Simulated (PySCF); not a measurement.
Several orderings of computed values.

Each SMILES stands for a single optimised conformer of the isolated species, non-relativistic unless stated; the electronic structure was computed with PySCF and density fitting.

The conformers computed, where there is a choice (atom-mapped SMILES and torsion angles):
- `[NH2:1][C:2](=[O:3])[SiH2:4][n:5]1[cH:6][cH:7][cH:8][cH:9]1`: N1–C2–Si4–N5 -25°, C2–Si4–N5–C6 -43°, H–N1–C2–O3 -1°, H–N1–C2–O3 -177°
- `[CH2:1]=[C:2]=[CH:3][O:4][CH3:5]`: C2–C3–O4–C5 178°
- `[CH3:1][O:2][SiH2:3][O:4][CH2:5][SiH2:6][SiH3:7]`: C1–O2–Si3–O4 54°, O2–Si3–O4–C5 -179°, Si3–O4–C5–Si6 121°, O4–C5–Si6–Si7 -54°
- `[CH3:1]/[CH:2]=[CH:3]/[CH:4]=[O:5]`: C2–C3–C4–O5 180°
- `[CH3:1][CH2:2][CH2:3][O-:4]`: C1–C2–C3–O4 180°
- `[CH:1]#[C:2][SiH2:3][O:4][SiH:5]([O:6][SiH3:7])[O:8][SiH3:9]`: C2–Si3–O4–Si5 -74°, Si3–O4–Si5–O6 -60°, O4–Si5–O6–Si7 48°, O4–Si5–O8–Si9 -75°
- `[SiH3:1][c:2]1[n:3][n:4][c:5]([CH:6]2[CH2:7][CH2:8]2)[o:9]1`: N4–C5–C6–C7 141°

The conformers of `O=C(O)/C=C(/CCF)[SiH2]O`, `C/C(=C/C(=O)O)O[SiH2]CF` and `O=C1[SiH2]O[SiH2][C@H]1S(=O)(=O)O` aren't listed.

(1) Rank by dipole moment, highest first (PBE0/pcSseg-1 at GFN2-xTB geometries).
A. `NC(=O)[SiH2]n1cccc1`
B. `CO[SiH2]OC[SiH2][SiH3]`
C. `C=C=COC`
D. `O=C(F)F`

(2) Give the two extremes of that set in atomic units.

(3) Rank by smallest rotational constant, highest first (GFN2-xTB).
A. `O=C(F)F`
B. `CO[SiH2]OC[SiH2][SiH3]`
C. `CCC[O-]`
D. `C#C[SiH2]O[SiH](O[SiH3])O[SiH3]`
E. `C=C=COC`
F. `NC(=O)[SiH2]n1cccc1`
G. `C/C=C/C=O`

(4) By how much do the two ends of that ranking differ?

(5) Rank by HOMO–LUMO gap, highest first (PBE0/pcSseg-1 at GFN2-xTB geometries).
A. `C#C[SiH2]O[SiH](O[SiH3])O[SiH3]`
B. `O=C(F)F`
C. `C(=O)(O)/C=C(/CCF)[SiH2]O`
D. `[SiH3]C1=NN=C(C2CC2)O1`
E. `O(C[SiH2][SiH3])[SiH2]OC`
F. `C/C=C/C=O`

(6) Give the two extremes of that set in kcal/mol.

(7) Rank by HOMO energy, lowest first (PBE0/pcSseg-1 at GFN2-xTB geometries).
A. `c1n(ccc1)[SiH2]C(=O)N`
B. `O=C(F)F`
C. `O=C1[SiH2]O[SiH2][C@H]1S(=O)(=O)O`
D. `O=C(O)/C=C(/CCF)[SiH2]O`
E. `CO[SiH2]OC[SiH2][SiH3]`
F. `C/C(=C/C(=O)O)O[SiH2]CF`
G. `O=C/C=C/C`

Answers

(1) A (2.48 D), C (1.55 D), B (1.25 D), D (0.98 D).

(2) `O=C(F)F`: 0.38 au; `NC(=O)[SiH2]n1cccc1`: 0.98 au.

(3) A (5.919 GHz), C (3.691 GHz), E (2.223 GHz), G (2.091 GHz), F (0.737 GHz), B (0.650 GHz), D (0.492 GHz).

(4) By 5.427 GHz, between `O=C(F)F` and `C#C[SiH2]O[SiH](O[SiH3])O[SiH3]`.

(5) B (10.14 eV), A (7.74 eV), E (7.58 eV), D (6.73 eV), C (6.25 eV), F (5.75 eV).

(6) `C/C=C/C=O`: 133 kcal/mol; `O=C(F)F`: 234 kcal/mol.

(7) B (-10.51 eV), D (-8.19 eV), C (-7.85 eV), E (-7.70 eV), F (-7.52 eV), G (-7.34 eV), A (-6.55 eV).

Timing: 11 timed runs behind this (PBE0/pcSseg-1 NMR shielding; inputs of 4 to 19 atoms) took 5.1 to 93 s of wall time each (median 35 s), on one thread of various Arm Neoverse and Intel Xeon processors (where recorded). Some hosts were shared, so the times are rough.
